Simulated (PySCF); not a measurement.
# C3H4F2 (SMILES C/C(F)=C/F) at MP2/6-31G

What is the vertical ionisation energy of C3H4F2 at MP2/6-31G? Input form: a Python script.

Program for the calculation: PySCF 2.14.0.

### 1 The system as given

C3H4F2 has 9 atoms, charge 0, and is taken as a singlet. SMILES: `C/C(F)=C/F`. Geometry: relaxed at PBE0-D4/def2-TZVP.

Bond lengths: C1–C2 1.478 Å, C2–F3 1.339 Å, C2–C4 1.324 Å, C4–F5 1.333 Å, C1–H6 1.093 Å, C1–H7 1.093 Å, C1–H8 1.090 Å, C4–H9 1.081 Å. Some angles: C1–C2–F3 114.4°, C1–C2–C4 126.0°, F3–C2–C4 119.7°, C2–C4–F5 122.3°, C2–C1–H6 110.5°, C2–C1–H7 110.5°, C2–C1–H8 110.6°, C2–C4–H9 123.1°, F5–C4–H9 114.6°, H6–C1–H7 107.8°.

### 2 A single-point energy at MP2/6-31G

File job.py:

```python
from pyscf import gto, scf, mp

mol = gto.Mole()
mol.atom = '''
C      1.447530    -1.017618     1.282746
C      0.224499     0.570697    -0.661404
F      1.840026     1.818106    -2.158256
C     -2.239136     0.832235    -1.007413
F     -3.194771     2.308300    -2.812290
H      2.656388    -2.440770     0.398165
H      2.631633     0.137761     2.520517
H      0.031558    -1.976276     2.430944
H     -3.635833    -0.123588     0.137383
'''
mol.spin = 0
mol.basis = '6-31g'
mol.unit = 'bohr'
mol.verbose = 3
mol.max_memory = 1860
mol.build()

mf = scf.RHF(mol)
mf.conv_tol = 1e-10
mf.kernel()
if not mf.converged:
    mf = mf.newton().run(mf.mo_coeff, mf.mo_occ)

pt = mp.MP2(mf, frozen=5).run()
e_final = pt.e_tot
print(f'total energy: {e_final:.8f} hartree')
```

Started as:

```
OMP_NUM_THREADS=1 python job.py
```

The log of the run:

```text
converged SCF energy = -314.665206457639
E(RMP2) = -315.168756245714  E_corr = -0.503549788075079
E(SCS-RMP2) = -315.162479574111  E_corr = -0.497273116471228
total energy: -315.16875625 hartree
```

Wall time 1.2 s (1 thread of Arm Neoverse V1, shared host); peak memory 0.13 GiB.

### 3 The doublet cation

File job.py:

```python
from pyscf import gto, scf, mp

molecule = gto.Mole()
molecule.atom = '''
C      0.766000    -0.538500     0.678800
C      0.118800     0.302000    -0.350000
F      0.973700     0.962100    -1.142100
C     -1.184900     0.440400    -0.533100
F     -1.690600     1.221500    -1.488200
H      1.405700    -1.291600     0.210700
H      1.392600     0.072900     1.333800
H      0.016700    -1.045800     1.286400
H     -1.924000    -0.065400     0.072700
'''
molecule.charge = 1
molecule.verbose = 4
molecule.max_memory = 1860
molecule.spin = 1
molecule.basis = '6-31g'
molecule.build()

mf = scf.UHF(molecule)
mf.conv_tol = 1e-10
mf.kernel()
if not mf.converged:
    mf = mf.newton().run(mf.mo_coeff, mf.mo_occ)

pt = mp.MP2(mf, frozen=5).run()
energy = pt.e_tot
print('Final energy', energy)
```

Started as:

```
OMP_NUM_THREADS=1 python job.py
```

The log of the run:

```text
PySCF version 2.14.0

[INPUT] num. atoms = 9
[INPUT] num. electrons = 39
[INPUT] charge = 1
[INPUT] spin (= nelec alpha-beta = 2S) = 1
[INPUT] symmetry False subgroup None
[INPUT] Mole.unit = angstrom
[INPUT] Symbol           X                Y                Z      unit          X                Y                Z       unit  Magmom
[INPUT]  1 C      0.766000000000  -0.538500000000   0.678800000000 AA    1.447530211417  -1.017617518078   1.282746093355 Bohr   0.0
[INPUT]  2 C      0.118800000000   0.302000000000  -0.350000000000 AA    0.224499463598   0.570697289619  -0.661404143598 Bohr   0.0
[INPUT]  3 F      0.973700000000   0.962100000000  -1.142100000000 AA    1.840026327489   1.818105504444  -2.158256206866 Bohr   0.0
[INPUT]  4 C     -1.184900000000   0.440400000000  -0.533100000000 AA   -2.239136484997   0.832235385258  -1.007412997006 Bohr   0.0
[INPUT]  5 F     -1.690600000000   1.221500000000  -1.488200000000 AA   -3.194770986190   2.308300461156  -2.812290418578 Bohr   0.0
[INPUT]  6 H      1.405700000000  -1.291600000000   0.210700000000 AA    2.656388013301  -2.440770262488   0.398165294446 Bohr   0.0
[INPUT]  7 H      1.392600000000   0.072900000000   1.333800000000 AA    2.631632601069   0.137761034481   2.520516704945 Bohr   0.0
[INPUT]  8 H      0.016700000000  -1.045800000000   1.286400000000 AA    0.031558426280  -1.976275581070   2.430943686640 Bohr   0.0
[INPUT]  9 H     -1.924000000000  -0.065400000000   0.072700000000 AA   -3.635833063663  -0.123588088547   0.137383089256 Bohr   0.0

nuclear repulsion = 173.563455389551
number of shells = 33
number of NR pGTOs = 126
number of NR cGTOs = 53
basis = 6-31g
ecp = {}

******** <class 'pyscf.scf.uhf.UHF'> ********
method = UHF
initial guess = minao
damping factor = 0
level_shift factor = 0
DIIS = <class 'pyscf.scf.diis.CDIIS'>
diis_start_cycle = 1
diis_space = 8
diis_damp = 0
SCF conv_tol = 1e-10
SCF conv_tol_grad = None
SCF max_cycles = 50
direct_scf = True
direct_scf_tol = 1e-13
number electrons alpha = 20  beta = 19
Set gradient conv threshold to 1e-05
init E= -315.590845212293
[... the frontier-level lines of each cycle are left out ...]

cycle= 1 E= -314.129750940509  delta_E= 1.46  |g|= 0.579  |ddm|= 1.85
cycle= 2 E= -314.269307357927  delta_E= -0.14  |g|= 0.395  |ddm|= 0.962
cycle= 3 E= -314.328774666893  delta_E= -0.0595  |g|= 0.064  |ddm|= 0.391
cycle= 4 E= -314.331213515048  delta_E= -0.00244  |g|= 0.0186  |ddm|= 0.0763
cycle= 5 E= -314.331698517798  delta_E= -0.000485  |g|= 0.00693  |ddm|= 0.0421
cycle= 6 E= -314.331809954266  delta_E= -0.000111  |g|= 0.0031  |ddm|= 0.0181
cycle= 7 E= -314.331829042378  delta_E= -1.91e-05  |g|= 0.00174  |ddm|= 0.00694
cycle= 8 E= -314.331836417757  delta_E= -7.38e-06  |g|= 0.000836  |ddm|= 0.00567
cycle= 9 E= -314.331838003338  delta_E= -1.59e-06  |g|= 0.00043  |ddm|= 0.00243
cycle= 10 E= -314.331838377271  delta_E= -3.74e-07  |g|= 0.00018  |ddm|= 0.00134
cycle= 11 E= -314.331838455481  delta_E= -7.82e-08  |g|= 7.36e-05  |ddm|= 0.000593
cycle= 12 E= -314.331838467577  delta_E= -1.21e-08  |g|= 2.93e-05  |ddm|= 0.000228
cycle= 13 E= -314.331838468984  delta_E= -1.41e-09  |g|= 1.78e-05  |ddm|= 7.17e-05
cycle= 14 E= -314.331838469496  delta_E= -5.13e-10  |g|= 7.63e-06  |ddm|= 4.31e-05
cycle= 15 E= -314.331838469612  delta_E= -1.16e-10  |g|= 3.14e-06  |ddm|= 2.05e-05
cycle= 16 E= -314.331838469633  delta_E= -2.01e-11  |g|= 1.48e-06  |ddm|= 7.78e-06
Extra cycle  E= -314.331838469634  delta_E= -1.82e-12  |g|= 9.28e-07  |ddm|= 2.08e-06
converged SCF energy = -314.331838469634  <S^2> = 0.75504542  2S+1 = 2.0050391

******** <class 'pyscf.mp.ump2.UMP2'> ********
nocc = (np.int64(15), np.int64(14)), nmo = (48, 48)
frozen orbitals 5
E(UMP2) = -314.819125188827  E_corr = -0.487286719192645
E(SCS-UMP2) = -314.809248237707  E_corr = -0.477409768073019
E_corr(same-spin) = -0.123847263413256
E_corr(oppo-spin) = -0.363439455779389
Final energy -314.819125188827
```

It took 1.4 s on 1 thread of Arm Neoverse V1, shared host; peak memory 0.13 GiB.

### 4 Outcome

Level: MP2/6-31G, 5 core orbitals frozen.

| quantity | value |
| --- | --- |
| singlet C3H4F2: total energy | -315.16876 Eh |
| singlet C3H4F2: dipole moment (Hartree–Fock density) | 3.79 D |
| singlet C3H4F2: HOMO energy (Hartree–Fock orbitals) | -10.17 eV |
| singlet C3H4F2: LUMO energy (Hartree–Fock orbitals) | 4.75 eV |
| singlet C3H4F2: HOMO–LUMO gap (Hartree–Fock orbitals) | 14.92 eV |
| singlet C3H4F2: correlation energy (5 core orbitals frozen) | -503.5 mEh |
| doublet cation: total energy | -314.81913 Eh |
| doublet cation: HOMO energy (Hartree–Fock orbitals) (highest over α and β) | -19.24 eV |
| doublet cation: LUMO energy (Hartree–Fock orbitals) (lowest over α and β) | -8.00 eV |
| doublet cation: correlation energy (5 core orbitals frozen) | -487.3 mEh |
| doublet cation: ⟨S²⟩ of the reference determinant | 0.755 |
| vertical ionisation energy (to the doublet cation) | 9.514 eV |

Removing an electron at fixed nuclei costs 9.51 eV (918 kJ/mol).
